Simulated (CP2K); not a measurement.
# CH2BN (SMILES BC#N): BLYP-D3(BJ)/DZVP-MOLOPT-SR-GTH (core potential)

What is the vertical ionisation energy of CH2BN at BLYP-D3(BJ)/DZVP-MOLOPT-SR-GTH (core potential)? 

Program for the calculation: CP2K 2026.2.

1 further run of the same task is left out (set aside as unsound or not needed). Runs told in other sessions of the task aren't counted.

### 1 The structure to begin with

CH2BN: 5 atoms, total charge 0, spin state singlet. As SMILES, `BC#N`. The shape is that of a PBE0-D4/def2-TZVP optimisation.

Bond lengths: B1–C2 1.522 Å, C2–N3 1.154 Å, B1–H4 1.189 Å, B1–H5 1.189 Å. Angles: B1–C2–N3 180.0°, C2–B1–H4 118.9°, C2–B1–H5 118.9°, H4–B1–H5 122.2°.

### 2 A single-point energy at BLYP-D3(BJ)/DZVP-MOLOPT-SR-GTH (core potential)

File molecule.inp:

```
&GLOBAL
  PROJECT molecule
  RUN_TYPE ENERGY
  PRINT_LEVEL MEDIUM
&END GLOBAL

&FORCE_EVAL
  METHOD QUICKSTEP
  &DFT
    BASIS_SET_FILE_NAME BASIS_MOLOPT
    POTENTIAL_FILE_NAME GTH_POTENTIALS
    ! Quickstep
    &QS
      METHOD GPW
      EPS_DEFAULT 1.0E-10
    &END QS
    &MGRID
      CUTOFF 400
      REL_CUTOFF 50
      NGRIDS 4
    &END MGRID
    &POISSON
      PERIODIC NONE
      POISSON_SOLVER MULTIPOLE
    &END POISSON
    ! SCF settings
    &SCF
      SCF_GUESS ATOMIC
      EPS_SCF 1.0E-06
      MAX_SCF 40
      &OT
        MINIMIZER CG
        PRECONDITIONER FULL_SINGLE_INVERSE
      &END OT
      &OUTER_SCF
        EPS_SCF 1.0E-06
        MAX_SCF 8
      &END OUTER_SCF
    &END SCF
    &XC
      &XC_FUNCTIONAL BLYP
      &END XC_FUNCTIONAL
      &VDW_POTENTIAL
        POTENTIAL_TYPE PAIR_POTENTIAL
        &PAIR_POTENTIAL
          TYPE DFTD3(BJ)
          PARAMETER_FILE_NAME dftd3.dat
          REFERENCE_FUNCTIONAL BLYP
          R_CUTOFF 15
        &END PAIR_POTENTIAL
      &END VDW_POTENTIAL
    &END XC
    &PRINT
      &MOMENTS
        PERIODIC F
        REFERENCE COM
        MAX_MOMENT 1
      &END MOMENTS
      &MO_CUBES
        NLUMO 5
        NHOMO -1
        WRITE_CUBE F
      &END MO_CUBES
      &HIRSHFELD OFF
      &END HIRSHFELD
    &END PRINT
  &END DFT
  ! structure
  &SUBSYS
    &CELL
      ABC 8.5 10.1 9.5
      PERIODIC NONE
    &END CELL
    &COORD
      B      4.009700     5.494100     4.535800
      C      4.581600     4.356100     5.368400
      N      5.015400     3.493200     5.999900
      H      3.484600     5.240200     3.500100
      H      4.103000     6.606800     4.943000
    &END COORD
    &KIND B
      BASIS_SET DZVP-MOLOPT-SR-GTH-q3
      POTENTIAL GTH-BLYP-q3
    &END KIND
    &KIND C
      BASIS_SET DZVP-MOLOPT-SR-GTH-q4
      POTENTIAL GTH-BLYP-q4
    &END KIND
    &KIND N
      BASIS_SET DZVP-MOLOPT-SR-GTH-q5
      POTENTIAL GTH-BLYP-q5
    &END KIND
    &KIND H
      BASIS_SET DZVP-MOLOPT-SR-GTH-q1
      POTENTIAL GTH-BLYP-q1
    &END KIND
  &END SUBSYS
&END FORCE_EVAL
```

Started as:

```sh
$ OMP_NUM_THREADS=1 cp2k.psmp molecule.inp > molecule.out
```

Output:

```text
CP2K| version string:                                       CP2K version 2026.2
[...]
 GLOBAL| Method name                                                        CP2K
[...]
 GLOBAL| Run type                                                         ENERGY
[...]
 DFT| Spin restricted Kohn-Sham (RKS) calculation                            RKS
 DFT| Multiplicity                                                             1
[...]
 DFT| Charge                                                                   0
[...]
 FUNCTIONAL| BECKE88:
 FUNCTIONAL| LYP:
[...]
 QS| Method:                                                                 GPW
[...]
 QS| Density cutoff [a.u.]:                                                200.0
[...]
 QS| Relative density cutoff [a.u.]:                                        25.0
[...]
                             - Atoms:                                          5
[...]
                             - Spherical basis functions:                     49
[...]
 Number of electrons:                                                         14
[...]
     1 OT CG       0.80E-01    1.0     0.23354950       -17.6362506829 -1.76E+01
[...]
    27 OT CG       0.95E-01    0.9     0.00000088       -19.5412142001 -2.91E-11
  *** SCF run converged in    27 steps ***
[...]
  Overlap energy of the core charge distribution:               0.00001183559526
  Self energy of the core charge distribution:                -47.09018855653795
  Core Hamiltonian energy:                                     14.26482429070489
  Hartree energy:                                              19.14812713001660
  Exchange-correlation energy:                                 -5.85911750043620
  Dispersion energy:                                           -0.00487139944419
  Total energy:                                               -19.54121420010159
[...]
                     Mulliken Population Analysis
 #  Atom  Element  Kind  Atomic population                           Net charge
       1     B        1          3.124724                             -0.124724
       2     C        2          3.615952                              0.384048
       3     N        3          5.401407                             -0.401407
       4     H        4          0.929013                              0.070987
       5     H        4          0.928904                              0.071096
 # Total charge                             14.000000                 -0.000000
[...]
  Dipole moment [Debye]
    X= -0.1002173E+01 Y=  0.1978617E+01 Z= -0.1450868E+01  Total=      2.6503382
[...]
 HOMO - LUMO gap [eV] :    4.171245
 ENERGY| Total FORCE_EVAL ( QS ) energy [hartree]            -19.541214200101589
[...]
```

Wall time 41 s (1 thread of Intel Xeon 6975P-C (Granite Rapids), shared host); peak memory 0.78 GiB.

### 3 The doublet cation

File molecule.xyz:

```xyz
5

B     -0.219200     0.441300    -0.341900
C      0.352700    -0.696700     0.490700
N      0.786500    -1.559600     1.122200
H     -0.744300     0.187400    -1.377600
H     -0.125900     1.554000     0.065300
```

File molecule.inp:

```
&GLOBAL
   PROJECT molecule
   RUN_TYPE ENERGY
   PRINT_LEVEL MEDIUM
&END GLOBAL

&FORCE_EVAL
   METHOD QS
   &DFT
      BASIS_SET_FILE_NAME BASIS_MOLOPT
      POTENTIAL_FILE_NAME GTH_POTENTIALS
      CHARGE 1
      MULTIPLICITY 2
      SPIN_POLARIZED T
      &QS
         METHOD GPW
         EPS_DEFAULT 1.0E-10
      &END QS
      &MGRID
         CUTOFF 400
         REL_CUTOFF 50
         NGRIDS 4
      &END MGRID
      &POISSON
         PERIODIC NONE
         POISSON_SOLVER MULTIPOLE
      &END POISSON
      &SCF
         SCF_GUESS ATOMIC
         EPS_SCF 1.0E-06
         MAX_SCF 50
         &OT ON
            MINIMIZER DIIS
            PRECONDITIONER FULL_ALL
         &END OT
         &OUTER_SCF
            EPS_SCF 1.0E-06
            MAX_SCF 8
         &END OUTER_SCF
      &END SCF
      &XC
         &XC_FUNCTIONAL BLYP
         &END XC_FUNCTIONAL
         &VDW_POTENTIAL
            POTENTIAL_TYPE PAIR_POTENTIAL
            &PAIR_POTENTIAL
               TYPE DFTD3(BJ)
               PARAMETER_FILE_NAME dftd3.dat
               REFERENCE_FUNCTIONAL BLYP
               R_CUTOFF 15
            &END PAIR_POTENTIAL
         &END VDW_POTENTIAL
      &END XC
      &PRINT
         &MOMENTS
            PERIODIC F
            REFERENCE COM
            MAX_MOMENT 1
         &END MOMENTS
         &MO_CUBES
            NLUMO 3
            NHOMO -1
            WRITE_CUBE F
         &END MO_CUBES
         &HIRSHFELD OFF
         &END HIRSHFELD
      &END PRINT
   &END DFT
   &SUBSYS
      &CELL
         ABC [angstrom] 8.5 10.1 9.5
         PERIODIC NONE
      &END CELL
      &TOPOLOGY
         COORD_FILE_NAME molecule.xyz
         COORD_FILE_FORMAT XYZ
         &CENTER_COORDINATES
         &END CENTER_COORDINATES
      &END TOPOLOGY
      &KIND B
         BASIS_SET DZVP-MOLOPT-SR-GTH-q3
         POTENTIAL GTH-BLYP-q3
      &END KIND
      &KIND C
         BASIS_SET DZVP-MOLOPT-SR-GTH-q4
         POTENTIAL GTH-BLYP-q4
      &END KIND
      &KIND N
         BASIS_SET DZVP-MOLOPT-SR-GTH-q5
         POTENTIAL GTH-BLYP-q5
      &END KIND
      &KIND H
         BASIS_SET DZVP-MOLOPT-SR-GTH-q1
         POTENTIAL GTH-BLYP-q1
      &END KIND
   &END SUBSYS
&END FORCE_EVAL
```

Started as:

```sh
$ OMP_NUM_THREADS=1 cp2k.psmp -i molecule.inp > molecule.out 2>&1
```

Output:

```text
CP2K| version string:                                       CP2K version 2026.2
[...]
 GLOBAL| Method name                                                        CP2K
[...]
 GLOBAL| Run type                                                         ENERGY
[...]
 DFT| Spin unrestricted (spin-polarized) Kohn-Sham calculation               UKS
 DFT| Multiplicity                                                             2
[...]
 DFT| Charge                                                                   1
[...]
 FUNCTIONAL| BECKE88:
 FUNCTIONAL| LYP:
[...]
 QS| Method:                                                                 GPW
[...]
 QS| Density cutoff [a.u.]:                                                200.0
[...]
 QS| Relative density cutoff [a.u.]:                                        25.0
[...]
                             - Atoms:                                          5
[...]
                             - Spherical basis functions:                     49
[...]
 Number of electrons:                                                          7
[...]
     1 OT DIIS     0.15E+00    1.7     0.14742894       -17.3802697905 -1.74E+01
[...]
    10 OT DIIS     0.15E+00    1.8     0.00000038       -19.1047865586 -4.06E-10
  *** SCF run converged in    10 steps ***
[...]
  Overlap energy of the core charge distribution:               0.00001183559526
  Self energy of the core charge distribution:                -47.09018855653795
  Core Hamiltonian energy:                                     13.89912781474995
  Hartree energy:                                              19.60836658703635
  Exchange-correlation energy:                                 -5.51723284004569
  Dispersion energy:                                           -0.00487139944419
  Total energy:                                               -19.10478655864627
[...]
                     Mulliken Population Analysis
 #  Atom  Element  Kind  Atomic population (alpha,beta) Net charge  Spin moment
       1     B        1         1.433191     1.312324     0.254485     0.120867
       2     C        2         1.816106     1.673877     0.510017     0.142228
       3     N        3         2.748118     2.281323    -0.029441     0.466795
       4     H        4         0.501404     0.366108     0.132488     0.135296
       5     H        4         0.501181     0.366367     0.132451     0.134814
 # Total charge and spin        7.000000     6.000000     1.000000     1.000000
[...]
  Dipole moment [Debye]
    X= -0.1674699E+01 Y=  0.3309196E+01 Z= -0.2434931E+01  Total=      4.4366976
[...]
 HOMO - LUMO gap [eV] :    1.057801
 ENERGY| Total FORCE_EVAL ( QS ) energy [hartree]            -19.104786558646271
[...]
```

It took 1.8 min on 1 thread of Intel Xeon 6975P-C (Granite Rapids), shared host; peak memory 0.97 GiB.

### 4 Results

Level: BLYP-D3(BJ)/DZVP-MOLOPT-SR-GTH (core potential).

| quantity | value |
| --- | --- |
| singlet CH2BN: total energy | -19.54121 Eh |
| singlet CH2BN: dipole moment | 2.65 D |
| singlet CH2BN: HOMO energy | -8.15 eV |
| singlet CH2BN: LUMO energy | -3.98 eV |
| singlet CH2BN: HOMO–LUMO gap | 4.17 eV |
| singlet CH2BN: dispersion energy | -12.79 kJ/mol |
| doublet cation: total energy | -19.10479 Eh |
| doublet cation: HOMO energy (highest over α and β) | -16.64 eV |
| doublet cation: LUMO energy (lowest over α and β) | -15.59 eV |
| doublet cation: dispersion energy | -12.79 kJ/mol |
| doublet cation: ⟨S²⟩ | 0.755 |
| vertical ionisation energy (to the doublet cation) | 11.876 eV |

What this shows: Removing an electron at fixed nuclei costs 11.88 eV (1146 kJ/mol). The negative HOMO energy of the first species, 8.15 eV, lies 3.73 eV below that difference.
